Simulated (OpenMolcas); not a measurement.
# A workflow on PN (phosphorus nitride), part 2 of 2

OpenMolcas 26.06. Earlier steps stand in the parts before.

## 5. A single-point energy at SC-NEVPT2(4,4)/STO-3G (run 4)

Contents of step4.inp:

```
* NP NEVPT2

&GATEWAY
 BasLib = $CurrDir
 Coord
 2
 angstrom
 N        0.000000       0.000000      -0.372734
 P        0.000000       0.000000       1.490866
 Basis = STO-3G
 Group = NoSym

&SEWARD

&RASSCF
 FileOrb = $CurrDir/step2.RasOrb
 Spin = 1
 Nactel = 4 0 0
 Inactive = 9
 Ras2 = 4
 OrbListing = Nothing
 OrbAppear = Compact

&CASPT2
 SC-NEVPT2
 Frozen = 6
```

The basis set STO-3G is read from a file made from the Basis Set Exchange's data (not shown).

Launch:

```
$ export MOLCAS_MEM=1860
$ pymolcas step4.inp > step4.log
```

What it wrote, shortened:

```text
--- Start Module: gateway ---
[...]
--- Stop Module: gateway /rc=_RC_ALL_IS_WELL_ ---
[...]
      Basis functions           14
[...]
--- Start Module: rasscf ---
[...]
      Number of active orbitals                  4
[...]
      Spin quantum number                      0.0
[...]
      Active orbitals                            4
[...]
      Number of CSFs                            20
[...]
      Number of root(s) required                 1
[...]
      Convergence after  4 iterations
[...]
      printout of CI-coefficients larger than  0.05 for root  1
      energy=    -390.641044
      conf/sym  1111     Coeff  Weight
             1  2200  -0.79959 0.63934
             6  2020   0.33197 0.11020
            10  udud  -0.29864 0.08918
            14  0202   0.33197 0.11020
            20  0022  -0.21881 0.04788
      Natural orbitals and occupation numbers for root  1
      sym 1:   1.591461   1.591461   0.408539   0.408539
      ************************************************************************************************************************
      *                                                    Final results                                                     *
[...]
::    RASSCF root number  1 Total energy:   -390.64104415
[...]
      Total electronic charge=   22.000000
      Total            charge=   -0.000000
[...]
      Dipole Moment (debye):
      Origin of the operator (angstrom)=    0.0000    0.0000    0.9107
                   X= -1.2379E-05               Y=  4.5549E-06               Z=  1.4645E+00           Total=  1.4645E+00
      Quadrupole Moment (debye*angstrom):
[...]
--- Stop Module: rasscf /rc=_RC_ALL_IS_WELL_ ---
--- Start Module: caspt2 ---
[...]
 ###    WARNING: User changed nr of frozen orbitals.                         ###
 ###############################################################################
[...]
      E2 (Variational):          -0.0466820808
[...]
      E2 (Variational):          -0.0463061873
      Total energy:            -390.6873503412
[...]
      Reference weight:           0.96872
[...]
::    SC-NEVPT2 Root  1     Total energy:   -390.68735034
[...]
--- Stop Module: caspt2 /rc=_RC_ALL_IS_WELL_ ---
[...]
```

Run time: 1.6 s. Hardware: 1 thread of Arm Neoverse V1, shared host; peak memory 0.37 GiB.

## 6. The energy at MRCI(4,4)/STO-3G (run 5)

Contents of step5.inp:

```
>>> EXPORT MOLCAS_PRINT=2

&GATEWAY
  BASLIB=$CurrDir
  COORD
  2
  angstrom
  N        0.000000       0.000000      -0.372734
  P        0.000000       0.000000       1.490866
  BASIS=STO-3G
  GROUP=NoSym

&SEWARD

&RASSCF
  FILEORB=$CurrDir/step2.RasOrb
  SPIN=1
  NACTEL=4 0 0
  INACTIVE=9
  RAS2=4
  ORBLISTING=Nothing
  ORBAPPEAR=Compact

&MOTRA
  LUMORB
  FROZEN=6

&GUGA
  ELECTRONS=10
  SPIN=1
  INACTIVE=3
  ACTIVE=4
  CIALL=1

&MRCI
  SDCI
```

The basis set STO-3G is read from a file made from the Basis Set Exchange's data (not shown).

Launch:

```
$ export MOLCAS_MEM=1860
$ pymolcas step5.inp > step5.log
```

What it wrote, shortened:

```text
--- Start Module: gateway ---
[...]
--- Stop Module: gateway /rc=_RC_ALL_IS_WELL_ ---
[...]
      Basis functions           14
[...]
      Number of active orbitals                  4
[...]
      Spin quantum number                      0.0
[...]
      Active orbitals                            4
[...]
      Number of CSFs                            20
[...]
      Number of root(s) required                 1
[...]
      Convergence after  4 iterations
[...]
      printout of CI-coefficients larger than  0.05 for root  1
      energy=    -390.641044
      conf/sym  1111     Coeff  Weight
             1  2200  -0.79959 0.63934
             6  2020   0.33197 0.11020
            10  udud  -0.29864 0.08918
            14  0202   0.33197 0.11020
            20  0022  -0.21881 0.04788
      Natural orbitals and occupation numbers for root  1
      sym 1:   1.591461   1.591461   0.408539   0.408539
      ************************************************************************************************************************
      *                                                    Final results                                                     *
[...]
::    RASSCF root number  1 Total energy:   -390.64104415
[...]
      Dipole Moment (debye):
      Origin of the operator (angstrom)=    0.0000    0.0000    0.9107
                   X= -1.2379E-05               Y=  4.5549E-06               Z=  1.4645E+00           Total=  1.4645E+00
      Quadrupole Moment (debye*angstrom):
[...]
      *** WARNING: Default frozen orbitals is overwritten by user input.
      *** Default values:   6
[...]
--- Start Module: guga ---
[...]
--- Stop Module: guga /rc=_RC_ALL_IS_WELL_ ---
--- Start Module: mrci ---
[...]
       (But an ACPF correction will be computed)
       USE THE DEFAULT ACPF G-VALUE GFAC=  0.20000000000000001
[...]
                      CI ENERGY:  -390.70626421
[...]
                ACPF CORRECTION:    -0.00368282
[...]
      Total electronic charge=   22.000000
      Total            charge=   -0.000000
[...]
     ACPF CORRECTION:     -0.00368282
[...]
  CI State   1     Total energy:   -390.70626421     QDav:     -0.00466944     QACPF:     -0.00368282
[...]
--- Stop Module: mrci /rc=_RC_ALL_IS_WELL_ ---
[...]
```

It took 1.9 s on 1 thread of Arm Neoverse V1, shared host; peak memory 0.37 GiB.

## 7. Summary of results

What follows sums up all 2 parts.

| quantity | value |
| --- | --- |
| run 1, UHF/STO-3G: total energy | -390.54697 Eh |
| run 1, UHF/STO-3G: dipole moment | 1.40 D |
| run 1, UHF/STO-3G: HOMO energy | -7.08 eV |
| run 1, UHF/STO-3G: LUMO energy | 6.53 eV |
| run 1, UHF/STO-3G: HOMO–LUMO gap | 13.60 eV |
| run 1, UHF/STO-3G: ⟨S²⟩ | 1.665 |
| run 2, CASSCF(4,4)/STO-3G: total energy | -390.64104 Eh |
| run 2, CASSCF(4,4)/STO-3G: dipole moment (CASSCF density) | 1.46 D |
| run 4, SC-NEVPT2(4,4)/STO-3G: total energy | -390.68735 Eh |
| run 4, SC-NEVPT2(4,4)/STO-3G: dipole moment (CASSCF density) | 1.46 D |
| run 5, MRCI(4,4)/STO-3G: total energy | -390.70626 Eh |
| run 5, MRCI(4,4)/STO-3G: dipole moment (CASSCF density) | 1.46 D |
| run 3, CASPT2(4,4)/STO-3G | no result (crashed) |

In words: ⟨S²⟩ (run 1, UHF/STO-3G) is 1.67 where a pure singlet has 0.00: the reference is spin-contaminated. The run (run 1, UHF/STO-3G) may have ended on a state above the lowest. 1 of the 5 runs did not end normally.
